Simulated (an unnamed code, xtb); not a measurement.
**Ranking isomers of CH6NOS+**

13 gas-phase structures of CH6NOS+, found in a search over its isomers (lower ones may exist). Each was relaxed with GFN2-xTB; where two conformers were screened, the lower at r2SCAN-D4/def2-SVP is listed:

A. `C[NH2+]SO`, a singlet
B. `CO[SH+]N`, a singlet
C. `[NH3+]CSO`, a singlet
D. a singlet given by its coordinates
E. `COS[NH3+]`, a singlet
F. `[NH3+]COS`, a singlet
G. `[NH3+]C[SH]=O`, a singlet
H. a singlet given by its coordinates
I. `[NH3+][C@H](O)S`, a singlet
J. `NC[SH+]O`, a singlet
K. `CN[SH+]O`, a singlet
L. `[NH3+]SCO`, a singlet
M. `C[S@+](N)O`, a singlet

D (Å):

```csv
atom,x (Å),y (Å),z (Å)
C,-0.3316,-3.2732,0.1023
N,0.4607,-2.1957,0.6348
O,-1.0285,0.2769,1.0039
S,0.0740,-1.2978,1.8520
H,-1.1932,-3.4476,0.7430
H,0.2686,-4.1822,0.0425
H,-0.6726,-3.0276,-0.9055
H,1.3277,-2.0246,0.1258
H,-1.9180,0.3177,1.3882
H,-0.5882,1.1304,1.1396
```

Close contacts (Å): C1–N2 1.44, N2–S4 1.56, O3–S4 2.10, C1–H5 1.09, C1–H6 1.09, C1–H7 1.09, N2–H8 1.02, O3–H9 0.97, O3–H10 0.97.

H (Å):

```yaml
atoms:
  - { symbol: C, position_ang: [0.8665, -0.7231, 0.1018] }
  - { symbol: N, position_ang: [-0.8309, 1.3449, 0.8658] }
  - { symbol: O, position_ang: [1.8668, 1.4604, 1.1078] }
  - { symbol: S, position_ang: [0.9218, 0.4638, 1.4702] }
  - { symbol: H, position_ang: [-0.0107, -1.3569, 0.1757] }
  - { symbol: H, position_ang: [0.9180, -0.2264, -0.8621] }
  - { symbol: H, position_ang: [1.7512, -1.3513, 0.2005] }
  - { symbol: H, position_ang: [-0.6663, 1.8150, -0.0276] }
  - { symbol: H, position_ang: [-1.0765, 2.0605, 1.5535] }
  - { symbol: H, position_ang: [-1.6153, 0.6985, 0.7709] }
```

Close contacts (Å): C1–S4 1.81, N2–S4 2.05, O3–S4 1.42, C1–H5 1.08, C1–H6 1.09, C1–H7 1.09, N2–H8 1.02, N2–H9 1.02, N2–H10 1.02.

Problem. Estimate their order in r2SCAN-D4/def2-SVP energy at these geometries, lowest first.

Solution. Calculated order at r2SCAN-D4/def2-SVP: I (0.0), L (57.3), C (61.8), F (94.5), M (109.3), D (118.0), A (125.6), J (131.3), G (150.8), H (151.9), E (155.6), K (177.7), B (191.4) kJ/mol. Less than 1 kcal/mol parts G and H; H and E, so the order within those pairs means little.

Energies above the lowest of each column, in kJ/mol; the last columns are at B3LYP/6-31G* geometries and were run for some of them only (a dash: not run or not comparable):

```json
{"structure": "I", "GFN2-xTB": "43.7", "HF/STO-3G": "31.6", "r2SCAN-D4/def2-SVP": "0.0", "B3LYP/6-31G*": "0.0", "CCSD(T)/def2-SVP + ΔMP2/def2-TZVPP": "0.0"}
{"structure": "L", "GFN2-xTB": "70.5", "HF/STO-3G": "0.0", "r2SCAN-D4/def2-SVP": "57.3", "B3LYP/6-31G*": "37.0", "CCSD(T)/def2-SVP + ΔMP2/def2-TZVPP": "49.9"}
{"structure": "C", "GFN2-xTB": "47.7", "HF/STO-3G": "52.1", "r2SCAN-D4/def2-SVP": "61.8", "B3LYP/6-31G*": "34.5", "CCSD(T)/def2-SVP + ΔMP2/def2-TZVPP": "37.6"}
{"structure": "F", "GFN2-xTB": "63.9", "HF/STO-3G": "64.8", "r2SCAN-D4/def2-SVP": "94.5", "B3LYP/6-31G*": "–", "CCSD(T)/def2-SVP + ΔMP2/def2-TZVPP": "–"}
{"structure": "M", "GFN2-xTB": "0.0", "HF/STO-3G": "214.3", "r2SCAN-D4/def2-SVP": "109.3", "B3LYP/6-31G*": "–", "CCSD(T)/def2-SVP + ΔMP2/def2-TZVPP": "–"}
{"structure": "D", "GFN2-xTB": "57.8", "HF/STO-3G": "144.1", "r2SCAN-D4/def2-SVP": "118.0", "B3LYP/6-31G*": "–", "CCSD(T)/def2-SVP + ΔMP2/def2-TZVPP": "–"}
{"structure": "A", "GFN2-xTB": "57.8", "HF/STO-3G": "74.3", "r2SCAN-D4/def2-SVP": "125.6", "B3LYP/6-31G*": "–", "CCSD(T)/def2-SVP + ΔMP2/def2-TZVPP": "–"}
{"structure": "J", "GFN2-xTB": "74.4", "HF/STO-3G": "197.6", "r2SCAN-D4/def2-SVP": "131.3", "B3LYP/6-31G*": "–", "CCSD(T)/def2-SVP + ΔMP2/def2-TZVPP": "–"}
{"structure": "G", "GFN2-xTB": "78.7", "HF/STO-3G": "320.4", "r2SCAN-D4/def2-SVP": "150.8", "B3LYP/6-31G*": "–", "CCSD(T)/def2-SVP + ΔMP2/def2-TZVPP": "–"}
{"structure": "H", "GFN2-xTB": "43.0", "HF/STO-3G": "400.2", "r2SCAN-D4/def2-SVP": "151.9", "B3LYP/6-31G*": "–", "CCSD(T)/def2-SVP + ΔMP2/def2-TZVPP": "–"}
{"structure": "E", "GFN2-xTB": "78.1", "HF/STO-3G": "93.4", "r2SCAN-D4/def2-SVP": "155.6", "B3LYP/6-31G*": "–", "CCSD(T)/def2-SVP + ΔMP2/def2-TZVPP": "–"}
{"structure": "K", "GFN2-xTB": "45.9", "HF/STO-3G": "297.3", "r2SCAN-D4/def2-SVP": "177.7", "B3LYP/6-31G*": "–", "CCSD(T)/def2-SVP + ΔMP2/def2-TZVPP": "–"}
{"structure": "B", "GFN2-xTB": "66.9", "HF/STO-3G": "274.0", "r2SCAN-D4/def2-SVP": "191.4", "B3LYP/6-31G*": "–", "CCSD(T)/def2-SVP + ΔMP2/def2-TZVPP": "–"}
```

CCSD(T)/def2-SVP + ΔMP2/def2-TZVPP puts I lowest of those it was run on; GFN2-xTB picks M, HF/STO-3G picks L. CCSD(T)/def2-SVP + ΔMP2/def2-TZVPP orders those it was run on as I (0.0), C (37.6), L (49.9) kJ/mol. Some further structures that were screened fall inside this span and aren't listed. Flexible structures stand in one conformer each, not always the lowest. Frequencies (B3LYP/6-31G*) were run for C, I, L alone. The ΔMP2 step shifts differences by up to 22.1 kJ/mol, which makes them less sure. ΔMP2 is the change of the MP2 energy from the smaller to the larger basis.

Over these structures GFN2-xTB departs from r2SCAN-D4/def2-SVP by 40.4 kJ/mol on average once a common shift is removed. The r2SCAN-D4/def2-SVP energy: about 1.5 s on a shared host (unnamed code, xtb 6.7.1 (Pople sets with spherical d functions)).

Hardware used for the timed runs behind this: one thread of Intel Xeon Platinum 8488C (Sapphire Rapids). The machines were shared with other jobs. The unnamed code was a development build.
